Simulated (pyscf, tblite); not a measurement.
**Routes from `[OH][In]` [singlet] + `[OH2]`**

Candidate steps break at most two bonds and form at most two. Each was searched with GFN2-xTB (tblite) first. Single points on ωB97X-D3(BJ)/def2-SVP structures (PySCF, gas phase). MP2 and CC: frozen core, UHF for open shells. ΔMP2 is the change of the MP2 total energy from the triple- to the quadruple-zeta basis. Energies: CCSD(T)/def2-TZVPP + ΔMP2(QZVPP), eV, from the separated reactants, singlet surface; ΔG‡ with ideal gas, 1 atm, RRHO with modes under 100 cm⁻¹ raised to 100, one conformer, R ln 2 for chiral ones without a mode under 150 cm⁻¹.

```tsv
products	type	ΔE‡	ΔE	ΔG‡ 298 K	ΔG‡ 900 K	ν‡ (cm⁻¹)
HO–In [singlet] + H₂O	four-centre exchange	-0.28	0.00	–	–	757i
HO–InH–OH	insertion	2.26	+0.41	2.54	3.34	1309i
```

A dash marks a saddle under its separated products, whose escape then sets the rate. Row 1: On the reactant side the descent ends in a bound adduct, 0.62 eV under the separated species and 0.23 eV under the saddle at ωB97X-D3(BJ)/def2-TZVP. On the product side the descent ends in a bound adduct, 0.62 eV under the separated species and 0.23 eV under the saddle at ωB97X-D3(BJ)/def2-TZVP. Row 2: On the reactant side the descent ends in a bound adduct (not fully relaxed), 0.62 eV under the separated species and 2.81 eV under the saddle at ωB97X-D3(BJ)/def2-TZVP. 

Candidates for which no direct saddle was found, with how the search ended (this doesn't prove that none exists):
- O=In–OH + H₂: products over 85 kcal/mol up at GFN2-xTB; not searched further

Plain bond fissions and candidates not yet searched are not listed, and one of them may be faster. Each barrier is that of the saddle found; lower ones may exist. The CCSD(T) − MP2 part came from the unnamed code, without density fitting, on the same reference. The frozen core leaves the outer d or s,p core shells of the metals and heavy elements correlated in the MP2 and CC values, and def2-TZVPP describes them poorly, which can shift differences by a few kcal/mol. Elements past Kr carry the def2 core potentials, without spin-orbit coupling.
